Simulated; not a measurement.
Reaction (isomerisation): `O=C/C(F)=C/F` → `O=C1CC1(F)F`

Computed with an electronic-structure code on PBE0-D4/def2-TZVP structures; ΔE is electronic, products minus reactants. CCSD(T)/CBS is the MP2 limit (def2-TZVPP, def2-QZVPP) plus CCSD(T) − MP2 in def2-TZVPP, frozen cores. Functionals use def2-TZVPP. One conformer a species, not always the lowest.

Question: Is it downhill or uphill in electronic energy at CCSD(T)/CBS, and by how much? (Best estimate.)

Answer: the program gave: Uphill: ΔE = +84.5 kJ/mol.

Question: What do these levels give: r2SCAN-D4, PBE, r2SCAN, PBE0, HF/def2-TZVPP, MP2/def2-TZVPP, SCS-MP2/def2-TZVPP, CCSD/def2-TZVPP, HF/def2-QZVPP, MP2/def2-QZVPP, SCS-MP2/def2-QZVPP, MP2/CBS(def2)? (Best estimate.)

Answer: the program gave: r2SCAN-D4 79.8, PBE 76.0, r2SCAN 79.7, PBE0 71.3, HF/def2-TZVPP 97.6, MP2/def2-TZVPP 77.8, SCS-MP2/def2-TZVPP 83.9, CCSD/def2-TZVPP 82.7, HF/def2-QZVPP 98.4, MP2/def2-QZVPP 78.4, SCS-MP2/def2-QZVPP 84.4, MP2/CBS(def2) 78.4 kJ/mol.

Largest T1 diagnostic among the species: 0.015.

In def2-TZVPP, CCSD(T) changes the Hartree–Fock value by −13.7 kJ/mol (the triples alone add +1.2 kJ/mol) and MP2 changes it by −19.8 kJ/mol. From PBE to PBE0 (25 % exact exchange), in def2-TZVPP and without D4, ΔE moves by −4.6 kJ/mol.

Wall-clock times of runs on species here (8 atoms): PBE0-D4/def2-TZVPP single point (2 runs), 2.1 s each; CCSD(T)/def2-TZVPP single point (2 runs), 41 s to 2.3 min each. They ran on 4 threads of Arm Neoverse V1 or Intel Xeon 6975P-C. The hosts were shared with other jobs. The program was a development build.
